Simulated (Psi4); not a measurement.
# Li2 (lithium dimer) at 6 levels

Wanted: a comparison of 6 runs (HF/3-21G, wB97X/6-31G, B3LYP/6-31G*, CAM-B3LYP/6-31+G*, CEPA(3)/cc-pVDZ, FNO-MP3/cc-pVDZ) of Li2 (lithium dimer). 

The results are computed with Psi4 1.11.

7 further runs of the same task are left out: 1 that didn't finish, 6 set aside as unsound or not needed.

### Step 1. The structure to begin with

The species is Li2 (2 atoms), meant as a singlet with charge 0. As SMILES, `[Li][Li]`. The bond length is the measured one.

Bond lengths: Li1–Li2 2.673 Å.

### Step 2. The energy at HF/3-21G (run 1)

Input file li2.py:

```python
import psi4

psi4.set_memory('1600 MB')
psi4.set_num_threads(1)
psi4.core.set_output_file('psi4.out', False)

geom = psi4.geometry("""
0 1
Li
Li 1 2.6729
symmetry c1
no_reorient
no_com
""")

psi4.set_options({
    'basis': '3-21G',
    'reference': 'rhf',
    'puream': True,
    'e_convergence': 1e-09,
    'd_convergence': 1e-08,
    'scf_type': 'pk',
})

result = psi4.energy('scf', molecule=geom)
print('E =', round(result, 9))
for k, v in sorted(psi4.core.scalar_variables().items()):
    print(f'{k:45s} {v:18.10f}')
```

Started as:

```
python li2.py
```

psi4.out:

```text
[...]
  Running in c1 symmetry.
[...]
  Nuclear repulsion =    1.781808109555165
[...]
  Multiplicity = 1
[...]
  Nalpha       = 3
  Nbeta        = 3
[...]
    Number of basis functions: 18
[...]
   @RHF iter   1:   -14.76608945116990   -2.16555e-01   1.61717e-03 DIIS/ADIIS
[...]
   @RHF iter   8:   -14.76863928354158   -6.19949e-13   4.27355e-10 DIIS
[...]
    Orbital Energies [Eh]
    ---------------------
    Doubly Occupied:
       1A     -2.425962     2A     -2.425870     3A     -0.179891
    Virtual:
       4A      0.010345     5A      0.034078     6A      0.034078
       7A      0.049013     8A      0.075514     9A      0.075514
      10A      0.106418    11A      0.174051    12A      0.203229
      13A      0.203229    14A      0.207354    15A      0.240605
      16A      0.258398    17A      0.258398    18A      0.423103
    Final Occupation by Irrep:
              A
[...]
  @RHF Final Energy:   -14.76863928354158
   => Energetics <=
    Nuclear Repulsion Energy =              1.7818081095551650
    One-Electron Energy =                 -23.0374478002659018
    Two-Electron Energy =                   6.4870004071691589
    Total Energy =                        -14.7686392835415781
[...]
 Multipole Moments:
 ------------------------------------------------------------------------------------
     Multipole            Electronic (a.u.)      Nuclear  (a.u.)        Total (a.u.)
 ------------------------------------------------------------------------------------
 L = 1.  Multiply by 2.5417464519 to convert [e a0] to [Debye]
 Dipole X            :          0.0000000            0.0000000            0.0000000
 Dipole Y            :         -0.0000000            0.0000000           -0.0000000
 Dipole Z            :          0.0000000            0.0000000            0.0000000
 Magnitude           :                                                    0.0000000
[...]
```

Standard output:

```text
E = -14.768639284
CURRENT ENERGY                                    -14.7686392835
CURRENT REFERENCE ENERGY                          -14.7686392835
DD SOLVATION ENERGY                                 0.0000000000
HF KINETIC ENERGY                                  14.7918725081
HF POTENTIAL ENERGY                               -29.5605117916
HF TOTAL ENERGY                                   -14.7686392835
HF VIRIAL RATIO                                     1.9984293250
NUCLEAR REPULSION ENERGY                            1.7818081096
ONE-ELECTRON ENERGY                               -23.0374478003
PCM POLARIZATION ENERGY                             0.0000000000
PE ENERGY                                           0.0000000000
SCF ITERATION ENERGY                              -14.7686392835
SCF ITERATIONS                                      8.0000000000
SCF TOTAL ENERGY                                  -14.7686392835
TWO-ELECTRON ENERGY                                 6.4870004072
```

Wall time 1.7 s (1 thread of Intel Xeon 6975P-C (Granite Rapids), shared host); peak memory 0.18 GiB.

### Step 3. Energy and gradient at wB97X/6-31G (run 2)

Input file job.dat:

```
memory 1600 MB

molecule mol {
  0 1
  Li
  Li 1 R2

  R2 = 2.6729
  units angstrom
  symmetry c1
  no_reorient
  no_com
}

set basis 6-31G
set puream true
set e_convergence 1e-09
set d_convergence 1e-08
set scf_type pk
set dft_radial_points 99
set dft_spherical_points 590

e, wfn = gradient('wb97x', return_wfn=True)
oeprop(wfn, 'LOWDIN_CHARGES', 'MULLIKEN_CHARGES', 'MAYER_INDICES', title='WB97X')
```

Started as:

```
psi4 -n 1 job.dat job.out
```

job.out:

```text
[...]
  Running in c1 symmetry.
[...]
  Nuclear repulsion =    1.781808109555165
[...]
  Multiplicity = 1
[...]
  Nalpha       = 3
  Nbeta        = 3
[...]
    Number of basis functions: 18
[...]
   @RKS iter   1:   -14.99055248113864   -2.28910e-01   1.32547e-03 ADIIS/DIIS
[...]
   @RKS iter   8:   -14.99205998897744   -1.40332e-12   1.64721e-09 DIIS
[...]
  @RKS Final Energy:   -14.99205998897744
   => Energetics <=
    Nuclear Repulsion Energy =              1.7818081095551650
    One-Electron Energy =                 -23.1852219595656308
    Two-Electron Energy =                   8.8282887223104822
    DFT Exchange-Correlation Energy =      -2.4169348612774533
    Empirical Dispersion Energy =           0.0000000000000000
    VV10 Nonlocal Energy =                  0.0000000000000000
    Total Energy =                        -14.9920599889774380
[...]
 Multipole Moments:
 ------------------------------------------------------------------------------------
     Multipole            Electronic (a.u.)      Nuclear  (a.u.)        Total (a.u.)
 ------------------------------------------------------------------------------------
 L = 1.  Multiply by 2.5417464519 to convert [e a0] to [Debye]
 Dipole X            :          0.0000000            0.0000000            0.0000000
 Dipole Y            :          0.0000000            0.0000000            0.0000000
 Dipole Z            :         -0.0000000            0.0000000           -0.0000000
 Magnitude           :                                                    0.0000000
[...]
  -Total Gradient:
     Atom            X                  Y                   Z
    ------   -----------------  -----------------  -----------------
       1        0.000000000000     0.000000000000     0.003534863264
       2        0.000000000000     0.000000000000    -0.003534863264
[...]
  Mulliken Charges: (a.u.)
   Center  Symbol    Alpha    Beta     Spin     Total
       1    LI     1.50000  1.50000  0.00000  0.00000
       2    LI     1.50000  1.50000  0.00000 -0.00000
   Total alpha =  3.00000, Total beta =  3.00000, Total charge =  0.00000
  Lowdin Charges: (a.u.)
   Center  Symbol    Alpha    Beta     Spin     Total
       1    LI     1.50000  1.50000  0.00000  0.00000
       2    LI     1.50000  1.50000  0.00000 -0.00000
  Total alpha =  3.00000, Total beta =  3.00000, Total charge =  0.00000
[...]
```

Run time: 2.4 s. Hardware: 1 thread of Intel Xeon 6975P-C (Granite Rapids), shared host; peak memory 0.25 GiB.

Runs 3 to 5 aren't shown in full; the table further down has their settings and results.

### Step 4. A single-point energy at FNO-MP3/cc-pVDZ (Cholesky decomposition) (run 6)

Input file run.py:

```python
import psi4

psi4.set_memory('1600 MB')
psi4.set_num_threads(1)
psi4.set_output_file('output.dat', False)

molecule = psi4.geometry("""
0 1
Li     0.000000     0.000000     0.000000
Li     0.000000     0.000000     2.672900
no_reorient
no_com
""")

psi4.set_options({
    'basis': 'cc-pVDZ',
    'scf_type': 'cd',
    'mp_type': 'conv',
})

e = psi4.energy("fno-mp3")
print(f'total energy {e:.8f} hartree = {e * 27.211386:.5f} eV')
```

Started as:

```
python run.py
```

output.dat:

```text
[...]
  Running in c2v symmetry.
[...]
  Nuclear repulsion =    1.781808109555165
[...]
  Multiplicity = 1
[...]
  Nalpha       = 3
  Nbeta        = 3
[...]
    Number of basis functions: 28
[...]
   @RHF iter   1:   -14.86599236016033   -2.17332e-01   2.42681e-03 ADIIS/DIIS
[...]
   @RHF iter   8:   -14.86948459840270   -2.78177e-12   6.17176e-09 DIIS
[...]
    Orbital Energies [Eh]
    ---------------------
    Doubly Occupied:
       1A1    -2.447968     2A1    -2.447628     3A1    -0.180370
    Virtual:
       4A1     0.008329     1B2     0.032247     1B1     0.032247
       5A1     0.044884     2B2     0.067052     2B1     0.067052
       6A1     0.084331     7A1     0.142252     3B2     0.162406
       3B1     0.162406     8A1     0.176307     4B2     0.215744
       4B1     0.215744     9A1     0.256937    10A1     0.317965
      11A1     0.318997     1A2     0.319039     5B2     0.354369
       5B1     0.354369    12A1     0.396622     2A2     0.396652
      13A1     0.459051     6B2     0.516166     6B1     0.516166
[...]
  @RHF Final Energy:   -14.86948459840270
   => Energetics <=
    Nuclear Repulsion Energy =              1.7818081095551650
    One-Electron Energy =                 -23.1506547052600666
    Two-Electron Energy =                   6.4993619973022030
    Total Energy =                        -14.8694845984026998
[...]
 Multipole Moments:
 ------------------------------------------------------------------------------------
     Multipole            Electronic (a.u.)      Nuclear  (a.u.)        Total (a.u.)
 ------------------------------------------------------------------------------------
 L = 1.  Multiply by 2.5417464519 to convert [e a0] to [Debye]
 Dipole X            :          0.0000000            0.0000000            0.0000000
 Dipole Y            :          0.0000000            0.0000000            0.0000000
 Dipole Z            :        -15.1531469           15.1531469            0.0000000
 Magnitude           :                                                    0.0000000
[...]
      * MP2 total energy:                    -14.889550210556
[...]
      * MP2 total energy:                    -14.889550210556
[...]
      * MP3 total energy:                    -14.896185055793
[...]
```

On the terminal:

```text
total energy -14.89618506 hartree = -405.34584 eV
```

Run time: 1.9 s. Hardware: 1 thread of Intel Xeon 6975P-C (Granite Rapids), shared host; peak memory 0.24 GiB.

### Step 5. Overview of the runs

```csv
run,level,task,integration grid,energy (Eh),dipole moment (D),HOMO energy (eV),LUMO energy (eV),wall time
1,HF/3-21G,energy,–,-14.768639,0.00,-4.90,0.28,1.7 s
2,wB97X/6-31G,gradient,99 radial × 590 angular,-14.992060,0.00,-5.24,0.09,2.4 s
3,B3LYP/6-31G* (Cartesian functions),energy,99 radial × 590 angular,-15.014189,0.00,-3.61,-1.36,3.3 s
4,CAM-B3LYP/6-31+G* (spherical functions),gradient,99 radial × 590 angular,-14.971344,0.00,-4.59,-0.65,4.5 s
5,CEPA(3)/cc-pVDZ,gradient,–,-14.901360,–,–,–,4.5 s
6,FNO-MP3/cc-pVDZ (Cholesky decomposition),energy,–,-14.896185,–,-4.91,0.23,1.9 s
```

### Step 6. Summary of results

| quantity | value |
| --- | --- |
| run 6: total energy | -14.89619 Eh |
| run 6: HOMO energy (Hartree–Fock orbitals) | -4.91 eV |
| run 6: LUMO energy (Hartree–Fock orbitals) | 0.23 eV |
| run 6: HOMO–LUMO gap (Hartree–Fock orbitals) | 5.13 eV |
| run 6: correlation energy | -26.7 mEh |

Over runs 1, 2, 3, 4 the HOMO–LUMO gap runs from 2.25 eV (B3LYP/6-31G*) to 5.34 eV (wB97X/6-31G). The two ends differ in method and basis. Totals of different functionals can't be ranked against each other. All runs together took 18 s, the longest 4.5 s.
